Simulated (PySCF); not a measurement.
Gas-phase reaction: HF + 3 CF₂ ⇌ C₂HF₃ + CF₄

Energies from PySCF, thermal terms from the rigid-rotor harmonic-oscillator model, ideal gas at 1 bar. † marks an energy on the PBE0/def2-TZVP geometry and frequencies; other levels use their own. MP2 freezes the core. 6-31G* has spherical d functions here. All species are closed-shell singlets. B3LYP is the form with VWN-RPA correlation. MP2 isn't extrapolated to the basis-set limit.

B3LYP/def2-TZVP† gives ΔH°(298 K) = -578 kJ.

Problem. What do HF/6-31G*, MP2/def2-SVP†, r2SCAN/def2-TZVP† give?

Solution. HF/6-31G*: -584 kJ; MP2/def2-SVP†: -658 kJ; r2SCAN/def2-TZVP†: -634 kJ. For scale, ΔH°(298 K) is -578 kJ at this level, -575 kJ at ωB97M-V/def2-TZVP†, and runs from -875 to -530 kJ over the 20 levels computed.
